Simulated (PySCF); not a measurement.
Species: C3H7NO2.
SMILES with atom numbers: `[CH3:1][CH:2]([CH3:3])[N+:4](=[O:5])[O-:6]` (hydrogens: H7, H8, H9 on C1; H10 on C2; H11, H12, H13 on C3)

Structure used (PBE0-D3(BJ)/def2-SVP), in Å, numbered top down from 1:
```
atom  x, y, z in Å
C1    -0.884   -0.696   -0.532
C2    -0.073    0.524   -0.915
C3     1.420    0.265   -0.989
N4    -0.304    1.609    0.113
O5    -0.673    2.686   -0.290
O6    -0.083    1.325    1.268
H7    -0.566   -1.072    0.450
H8    -1.959   -0.467   -0.491
H9    -0.731   -1.487   -1.281
H10   -0.440    0.972   -1.848
H11    1.624   -0.489   -1.764
H12    1.790   -0.113   -0.025
H13    1.971    1.181   -1.247
```

The closed-shell ground state was solved at several levels (PySCF, density fitting, gas phase, non-relativistic).

| level | basis functions | total energy (Eh) | HOMO (eV) | LUMO (eV) | gap (eV) | dipole (D) |
| --- | --- | --- | --- | --- | --- | --- |
| CAM-B3LYP/pcSseg-1 | 137 | -323.4761 | -10.02 | -0.36 | 9.66 | 3.87 |
| B97-2/pcSseg-1 | 137 | -323.5038 | -8.21 | -1.70 | 6.51 | 3.79 |
| BHandHLYP/pcSseg-1 | 137 | -323.4135 | -10.27 | -0.38 | 9.89 | 4.05 |
| LC-wPBE/pcSseg-1 | 137 | -323.4240 | -11.35 | 0.88 | 12.23 | 3.91 |

Q: Estimate the row for wB97X-D/pcSseg-1, a basis of 137 functions; the other rows only guide the guess.

A: Total energy -323.5082 Eh, HOMO -10.50 eV, LUMO 0.24 eV, gap 10.74 eV, dipole 3.90 D.

Q: Over all these levels, which gives the widest orbital gap and which the narrowest?

A: LC-wPBE/pcSseg-1 (range-separated hybrid) has the widest, 12.23 eV, and B97-2/pcSseg-1 (global hybrid, 21 % exact exchange) the narrowest, 6.51 eV. From the narrowest to the widest the HOMO moves by -3.14 eV and the LUMO by +2.58 eV.

Q: How far do the dipole and the HOMO energy spread over the levels?

A: The dipole runs from 3.79 to 4.05 D (mean 3.90 D) and the HOMO from -11.35 to -8.21 eV.

One conformer stands for the species.

wB97X-D is run here without its empirical dispersion term; that term would change no orbital, density or response property at a fixed geometry.

Wall-clock times with 13 atoms in the input: BHandHLYP/pcSseg-1 NMR shielding, 14 s; B97-2/pcSseg-1 NMR shielding, 16 s; CAM-B3LYP/pcSseg-1 NMR shielding, 17 s; wB97X-D/pcSseg-1 NMR shielding, 19 s; LC-wPBE/pcSseg-1 NMR shielding, 26 s. They ran on one thread of Arm Neoverse V1. Each time covers all that its run computed. The hosts were shared, so the times are rough.
